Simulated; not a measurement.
Program: an electronic-structure code. Geometries: PBE0-D4/def2-TZVP. ΔE: electronic, gas phase. CCSD(T)/CBS is the MP2 limit (def2-TZVPP, def2-QZVPP) plus CCSD(T) − MP2 in def2-TZVPP, frozen cores. Functionals use def2-TZVPP. B3LYP here is the variant with VWN-RPA as its local correlation; programs differ in this. HSE06 is defined as in plane-wave codes.

Reaction (isomerisation): `Cc1cc[nH]c1` → `Cn1cccc1`

`Cc1cc[nH]c1`:

Cartesian coordinates in Å:
```
C -0.298 -1.763 -0.763
C -0.070 -0.411 -0.179
C 0.113 -0.094 1.194
C 0.291 1.262 1.291
N 0.223 1.779 0.033
C 0.006 0.775 -0.866
H -1.206 -2.225 -0.364
H 0.532 -2.440 -0.545
H -0.404 -1.709 -1.849
H 0.113 -0.790 2.019
H 0.458 1.892 2.149
H 0.319 2.750 -0.198
H -0.079 0.975 -1.923
```

`Cn1cccc1`:

```xyz
13

C    -1.338    1.201   -0.487
N    -0.335    0.252   -0.085
C     0.525    0.409    0.962
C     1.393   -0.654    0.971
C     1.046   -1.484   -0.121
C    -0.020   -0.894   -0.753
H    -0.934    1.946   -1.180
H    -1.730    1.715    0.391
H    -2.162    0.680   -0.975
H     0.445    1.262    1.617
H     2.179   -0.821    1.690
H     1.514   -2.413   -0.406
H    -0.583   -1.198   -1.622
```

```tsv
level	ΔE (kJ/mol)	difference from CCSD(T)/CBS
revPBE-D4	23.4	-1.1
BLYP-D4	21.5	-3.0
B3LYP-D4	22.8	-1.7
HSE06-D4	26.1	1.6
BHLYP-D4	23.5	-1.0
CAM-B3LYP-D4	23.1	-1.4
ωB97X-V	23.9	-0.6
ωB97M-V	25.4	0.9
revPBE	25.9	1.4
r2SCAN	25.3	0.8
r2SCANh	25.7	1.2
r2SCAN0	26.2	1.7
CCSD/def2-SVP	22.3	-2.2
MP2/def2-TZVPP	23.2	-1.3
HF/CBS(def2)	23.3	-1.2
CCSD/CBS(def2)	25.2	0.7
CCSD(T)/CBS	24.5	0
```

Largest T1 diagnostic among the species: 0.011.

Leaving LDA and LC-ωPBE aside and taking each functional with its dispersion term where it has one, the values, not all of them listed here, spread over 5.3 kJ/mol, from BLYP-D4 to B97M-V.

CCSD(T)/CBS has its own doubt, a few kJ/mol and more with outer-core shells, so smaller differences from it don't rank the levels.

Wall-clock times of runs on species here (13 atoms): BLYP-D4/def2-TZVPP single point (2 runs), 2.4 to 2.6 s each; PBE-D4/def2-TZVPP single point (2 runs), 3 to 3.1 s each; CAM-B3LYP-D4/def2-TZVPP single point (2 runs), 3.6 to 3.9 s each; CCSD(T)/def2-SVP single point (2 runs), 9.5 to 10 s each; PBE0-D4/def2-TZVP relaxation (2 runs), 25 to 34 s each; CCSD(T)/def2-TZVPP single point (2 runs), 4.8 to 5 min each. They ran on 4 threads of Arm Neoverse V1 or Arm Neoverse V2. The hosts were shared with other jobs. The program was a development build.
